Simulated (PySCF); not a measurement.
CHO, charge -1, singlet, at the geometry of the source list (in this run its highest filled SCF level lies above zero, so its values depend strongly on the basis, on diffuse functions most of all). Base run: R2SCAN/3-21G (PySCF).

Geometry (Å):
```xyz
3

O      0.0000     0.3115     1.0093
C      0.0000     0.3115    -0.2109
H      0.0000    -0.6229    -0.7984
```
Charge -1, spin multiplicity 1.
All else is at PySCF's defaults.

The base run was repeated with changes; each row names its change, and settings that it needs were set with it.

```tsv
change	E (Eh)	HOMO (eV)	HOMO-LUMO gap (eV)
base	-113.09112	6.04	1.65
functional = tpss	-113.16834	6.17	1.56
functional = blyp; dispersion = d4	-113.12426	6.61	1.27
functional = wb97x	-113.12076	2.43	8.89
functional = x3lyp	-113.10660	5.15	3.64
functional = hf	-112.52610	1.10	12.22
functional = o3lyp	-113.11057	5.70	2.54
functional = pw91,pw91	-113.10827	6.39	1.19
functional = scan	-113.10564	6.01	1.71
functional = blyp; dispersion = d3bj	-113.12342	6.61	1.27
functional = lda,vwn	-112.25088	6.46	0.96
functional = m062x	-113.10123	3.53	6.51
functional = revpbe	-113.11715	6.43	1.23
```

Total energies compare only within one method and basis.
